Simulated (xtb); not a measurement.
**doublet [HNO3]−, step by step**

Wanted: a geometry optimisation (doublet [HNO3]−, GFN2-xTB), then vibrational wavenumbers (doublet [HNO3]−, GFN2-xTB) of HNO3. 

The results are computed with xtb 6.7.1.

4 further runs of the same task are left out: 1 that didn't finish, 3 set aside as unsound or not needed.

### 1 The structure to begin with

[HNO3]−: 5 atoms, total charge -1, spin state doublet. As SMILES of the parent species, `O=NOO`. The shape is that of a GFN2-xTB optimisation. That shape belongs to the parent species and isn't relaxed for this state. The run starts from this shape.

Bond lengths: O1–N2 1.201 Å, N2–O3 1.273 Å, O3–O4 1.436 Å, O4–H5 0.984 Å. Angles: O1–N2–O3 119.9°, N2–O3–O4 119.3°, O3–O4–H5 102.4°.

### 2 A structure relaxation at GFN2-xTB (run 1)

struc.tmol

```
$coord
      0.124551848874     -1.726113636756      1.979185759366  o
     -1.676810682164     -1.164222470859      0.717906954745  n
     -1.452632472000      0.471089825608     -1.030977881812  o
      0.964610700315      1.625977049412     -1.466994390547  o
      2.040280604975      0.793269232595     -0.199082647229  h
$end
```

Started as:

```sh
$ xtb struc.tmol --gfn 2 --opt vtight --chrg -1 -u 1 > xtb.out 2> xtb.err
```

Standard output:

```text
* xtb version 6.7.1
[...]
          :  # basis functions                  17          :
[...]
          :  # electrons                        25          :
[...]
          :  Hamiltonian                  GFN2-xTB          :
[...]
          :  net charge                         -1          :
          :  unpaired electrons                  1          :
[...]
   *** convergence criteria satisfied after 11 iterations ***
[...]
   *** GEOMETRY OPTIMIZATION CONVERGED AFTER 15 ITERATIONS ***
[...]
   *** convergence criteria satisfied after 3 iterations ***
[...]
         ::                     SUMMARY                     ::
         :::::::::::::::::::::::::::::::::::::::::::::::::::::
         :: total energy             -15.642673051625 Eh    ::
         :: gradient norm              0.000139043027 Eh/a0 ::
         :: HOMO-LUMO gap              4.212068706197 eV    ::
         ::.................................................::
         :: SCC energy               -15.658917842748 Eh    ::
         :: -> isotropic ES            0.196896878436 Eh    ::
         :: -> anisotropic ES         -0.021161583947 Eh    ::
         :: -> anisotropic XC         -0.004678972469 Eh    ::
         :: -> dispersion             -0.001866962049 Eh    ::
         :: repulsion energy           0.016244791123 Eh    ::
         :: add. restraining           0.000000000000 Eh    ::
         :: total charge              -1.000000000000 e     ::
         :::::::::::::::::::::::::::::::::::::::::::::::::::::
[...]
        13        1.0000           -0.0742591              -2.0207 (HOMO)
        14                          0.0805316               2.1914 (LUMO)
[...]
     #   Z          covCN         q      C6AA      α(0)
     1   8          0.962    -0.527    24.341     6.617
     2   7          1.822    -0.126    24.514     7.336
     3   8          1.838    -0.245    18.035     5.735
     4   8          1.705    -0.430    21.422     6.249
     5   1          0.808     0.329     0.640     1.256
[...]
     #   Z sym  total        # sym  WBO       # sym  WBO       # sym  WBO
 ---------------------------------------------------------------------------
     1   8      1.848 --     2      1.441     5      0.210     3      0.117
     2   7      2.497 --     1      1.441     3      0.980
     3   8      2.083 --     4      0.984     2      0.980     1      0.117
     4   8      1.812 --     3      0.984     5      0.676
     5   1      0.892 --     4      0.676     1      0.210
 ---------------------------------------------------------------------------
[...]
molecular dipole:
                 x           y           z       tot (Debye)
 q only:        0.395       0.214      -0.102
   full:        0.562       0.254      -0.090       1.584
molecular quadrupole (traceless):
[...]
          | TOTAL ENERGY              -15.642673051625 Eh   |
          | GRADIENT NORM               0.000139043027 Eh/α |
          | HOMO-LUMO GAP               4.212068706197 eV   |
           -------------------------------------------------
[...]
```

Standard error:

```text
normal termination of xtb
```

It took 0.042 s on 1 thread of Arm Neoverse V1, shared host.

The path in brief:

| step | energy from the first frame kept (eV) |
| --- | --- |
| 0 | 0.0000 |
| 1 | -0.6700 |
| 2 | -0.7536 |
| 3 | -0.8243 |
| 4 | -0.8635 |
| 5 | -0.9097 |
| 6 | -0.9409 |
| 7 | -0.9456 |
| 8 | -0.9496 |
| 9 | -0.9504 |
| 10 | -0.9503 |
| 11 | -0.9505 |
| 12 | -0.9505 |
| 13 | -0.9505 |
| 14 | -0.9505 |

After the run. Bond lengths: O1–N2 1.305 Å, N2–O3 1.455 Å, O3–O4 1.411 Å, O4–H5 1.072 Å. Angles: O1–N2–O3 109.4°, N2–O3–O4 110.0°, O3–O4–H5 92.1°.

### 3 Anion: vibrational wavenumbers at GFN2-xTB (imaginary cutoff -5 1/cm) (run 2)

xcontrol

```
$thermo
   imagthr=-5
$end
```

struc.tmol

```
$coord
      0.538779815392     -1.465482609647      1.821053477257  o
     -1.670366716079     -1.197103705428      0.759065189740  n
     -1.492978124761      0.664465499941     -1.256630078354  o
      1.002707578988      1.587842376217     -1.425496004850  o
      1.621857446460      0.410297336179      0.102026313469  h
$end
```

Started as:

```sh
$ xtb struc.tmol --gfn 2 --chrg -1 --uhf 1 --hess -I xcontrol | tee out.txt
```

Standard output, shortened:

```text
* xtb version 6.7.1
[...]
          :  # basis functions                  17          :
[...]
          :  # electrons                        25          :
[...]
          :  Hamiltonian                  GFN2-xTB          :
[...]
          :  net charge                         -1          :
          :  unpaired electrons                  1          :
[...]
   *** convergence criteria satisfied after 10 iterations ***
[...]
         ::                     SUMMARY                     ::
         :::::::::::::::::::::::::::::::::::::::::::::::::::::
         :: total energy             -15.642673050710 Eh    ::
         :: gradient norm              0.000139633364 Eh/a0 ::
         :: HOMO-LUMO gap              4.212098947057 eV    ::
         ::.................................................::
         :: SCC energy               -15.658918032428 Eh    ::
         :: -> isotropic ES            0.196898436660 Eh    ::
         :: -> anisotropic ES         -0.021161352622 Eh    ::
         :: -> anisotropic XC         -0.004678845482 Eh    ::
         :: -> dispersion             -0.001866962779 Eh    ::
         :: repulsion energy           0.016244981718 Eh    ::
         :: add. restraining           0.000000000000 Eh    ::
         :: total charge              -1.000000000000 e     ::
         :::::::::::::::::::::::::::::::::::::::::::::::::::::
[...]
        13        1.0000           -0.0742590              -2.0207 (HOMO)
        14                          0.0805332               2.1914 (LUMO)
[...]
molecular dipole:
                 x           y           z       tot (Debye)
 q only:        0.395       0.214      -0.102
   full:        0.562       0.254      -0.090       1.584
molecular quadrupole (traceless):
[...]
          | TOTAL ENERGY              -15.642673050950 Eh   |
          | TOTAL ENTHALPY            -15.618089555801 Eh   |
          | TOTAL FREE ENERGY         -15.649036985292 Eh   |
          | GRADIENT NORM               0.000140918143 Eh/α |
[...]
```

Standard error:

```text
normal termination of xtb
```

It took 0.058 s on 1 thread of Arm Neoverse V1, shared host.

### 4 Summary of results

| quantity | value |
| --- | --- |
| run 1, GFN2-xTB: total energy at the end | -15.64267 Eh |
| run 1, GFN2-xTB: HOMO energy (partly filled) | -2.02 eV |
| run 1, GFN2-xTB: LUMO energy | 2.19 eV |
| run 1, GFN2-xTB: dispersion energy | -4.90 kJ/mol |
| run 1, GFN2-xTB: mean polarisability (D4 model) | 27.2 bohr³ |
| anion: total energy | -15.64267 Eh |
| anion: HOMO energy (partly filled) | -2.02 eV |
| anion: LUMO energy | 2.19 eV |
| anion: dispersion energy | -4.90 kJ/mol |
| anion: mean polarisability (D4 model) | 27.2 bohr³ |
| anion: lowest harmonic wavenumber | 252 cm⁻¹ |
| anion: highest harmonic wavenumber | 1969 cm⁻¹ |
| anion: zero-point energy | 51.8 kJ/mol |

The optimisation (run 1, GFN2-xTB) took 15 steps and changed the energy by -0.951 eV. Mulliken charges (run 1, GFN2-xTB) run from -0.53 on O1 to +0.33 on H5. All 9 modes (anion) are real, so the shape is a minimum at this level. Mulliken charges (anion) run from -0.53 on O1 to +0.33 on H5.
